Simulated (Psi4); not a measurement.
# UHF/cc-pVDZ (sweep point 1) run of NO2 (nitrogen dioxide)

What is the vertical electron affinity of NO2 (nitrogen dioxide) at UHF/cc-pVDZ (sweep point 1)? 

The results are computed with Psi4 1.11.

**1. The system as given**

NO2 has 3 atoms, charge 0, and is taken as a doublet. SMILES: `[O]N=O`. The coordinates come from a GFN2-xTB relaxation.

Bond lengths: O1–N2 1.181 Å, N2–O3 1.181 Å. Angles: O1–N2–O3 137.9°.

**2. A single-point energy at UHF/cc-pVDZ (sweep point 1)**

The input, no2.dat:

```
memory 1600 mb

molecule geom {
  0 2
  O      0.201690    -1.092400    -0.004860
  N     -0.247880    -0.008390    -0.136210
  O      0.046180     1.100790     0.141070
  symmetry c1
}

set {
  basis cc-pVDZ
  reference uhf
  puream true
  scf_type pk
  maxiter 150
}

energy("scf")
print_variables()
```

The run is started by

```
$ psi4 -n 1 no2.dat no2.out
```

no2.out, cut to the lines that bear on the results:

```text
[...]
  Running in c1 symmetry.
[...]
  Nuclear repulsion =   65.567001235854448
[...]
  Multiplicity = 2
[...]
  Nalpha       = 12
  Nbeta        = 11
[...]
    Number of basis functions: 42
[...]
   @UHF iter   1:  -203.94854269353888   -4.44845e-01   1.24342e-02 ADIIS/DIIS
[...]
   @UHF iter  11:  -204.05086124307837   -5.96056e-08   9.54079e-07 DIIS
[...]
   @S^2 Observed:                7.668558450E-01
[...]
    Orbital Energies [Eh]
    ---------------------
    Alpha Occupied:
       1A    -20.684228     2A    -20.684077     3A    -15.873727
       4A     -1.690131     5A     -1.512837     6A     -0.962964
       7A     -0.838840     8A     -0.803800     9A     -0.769964
      10A     -0.595832    11A     -0.525113    12A     -0.483777
    Alpha Virtual:
      13A      0.091089    14A      0.445756    15A      0.589439
      16A      0.833149    17A      0.875543    18A      0.901043
      19A      0.938640    20A      1.065529    21A      1.148055
      22A      1.184326    23A      1.185828    24A      1.240176
      25A      1.255583    26A      1.794218    27A      1.816458
[...]
  @UHF Final Energy:  -204.05086124307837
   => Energetics <=
    Nuclear Repulsion Energy =             65.5670012358544483
    One-Electron Energy =                -409.3816816571472259
    Two-Electron Energy =                 139.7638191782144190
    Total Energy =                       -204.0508612430783728
  UHF NO Occupations:
  HONO-2 :   10  A 1.9974633
  HONO-1 :   11  A 1.9952603
[...]
 Multipole Moments:
 ------------------------------------------------------------------------------------
     Multipole            Electronic (a.u.)      Nuclear  (a.u.)        Total (a.u.)
 ------------------------------------------------------------------------------------
 L = 1.  Multiply by 2.5417464519 to convert [e a0] to [Debye]
 Dipole X            :         -0.2570045            0.0020984           -0.2549062
 Dipole Y            :         -0.0068342            0.0000625           -0.0067717
 Dipole Z            :          0.0000000            0.0000000            0.0000000
 Magnitude           :                                                    0.2549961
[...]
```

It took 3.3 s on 1 thread of Intel Xeon Platinum 8488C (Sapphire Rapids), shared host; peak memory 0.22 GiB.

**3. The singlet anion at the same level**

The input, job.inp:

```
memory 1.6 GB

molecule molecule1 {
  -1 1
  O      0.201690    -1.092400    -0.004860
  N     -0.247880    -0.008390    -0.136210
  O      0.046180     1.100790     0.141070
  symmetry c1
}

set {
  basis     cc-pVDZ
  reference rhf
  puream    true
  scf_type  pk
}

energy('scf')
```

The run is started by

```
$ psi4 -i job.inp -o job.out -n 1
```

job.out, cut to the lines that bear on the results:

```text
[...]
  Running in c1 symmetry.
[...]
  Nuclear repulsion =   65.567001235854448
[...]
  Multiplicity = 1
[...]
  Nalpha       = 12
  Nbeta        = 12
[...]
    Number of basis functions: 42
[...]
   @RHF iter   1:  -203.95664818655374   -4.52951e-01   1.09588e-02 DIIS/ADIIS
[...]
   @RHF iter   9:  -204.03380988544319   -2.51543e-09   6.25970e-07 DIIS
[...]
    Orbital Energies [Eh]
    ---------------------
    Doubly Occupied:
       1A    -20.274588     2A    -20.274449     3A    -15.415104
       4A     -1.283373     5A     -1.109612     6A     -0.555413
       7A     -0.422813     8A     -0.418478     9A     -0.384848
      10A     -0.206788    11A     -0.168245    12A     -0.034606
[...]
  @RHF Final Energy:  -204.03380988544319
   => Energetics <=
    Nuclear Repulsion Energy =             65.5670012358544483
    One-Electron Energy =                -418.1049895788256663
    Two-Electron Energy =                 148.5041784575280417
    Total Energy =                       -204.0338098854431905
[...]
 Multipole Moments:
 ------------------------------------------------------------------------------------
     Multipole            Electronic (a.u.)      Nuclear  (a.u.)        Total (a.u.)
 ------------------------------------------------------------------------------------
 L = 1.  Multiply by 2.5417464519 to convert [e a0] to [Debye]
 Dipole X            :          0.0421883            0.0020984            0.0442867
 Dipole Y            :          0.0022491            0.0000625            0.0023117
 Dipole Z            :          0.0000000            0.0000000            0.0000000
 Magnitude           :                                                    0.0443470
[...]
```

Run time: 2.8 s. Hardware: 1 thread of Intel Xeon Platinum 8488C (Sapphire Rapids), shared host; peak memory 0.22 GiB.

**4. What came out**

Level: UHF/cc-pVDZ (sweep point 1).

| quantity | value |
| --- | --- |
| doublet NO2: total energy | -204.05086 Eh |
| doublet NO2: dipole moment | 0.65 D |
| doublet NO2: HOMO energy (highest over α and β) | -13.16 eV |
| doublet NO2: LUMO energy (lowest over α and β) | 1.83 eV |
| doublet NO2: ⟨S²⟩ | 0.767 |
| singlet anion: total energy | -204.03381 Eh |
| singlet anion: HOMO energy | -0.94 eV |
| singlet anion: LUMO energy | 13.10 eV |
| singlet anion: HOMO–LUMO gap (to an unbound level, set by the basis) | 14.04 eV |
| vertical electron affinity (to the singlet anion) | -0.464 eV |

What this shows: The anion lies 0.46 eV (44.8 kJ/mol) above the neutral: the electron isn't bound at this level, and such a value depends on the basis. Without diffuse functions anions come out too high. Hartree–Fock misses the correlation that binds many anions.
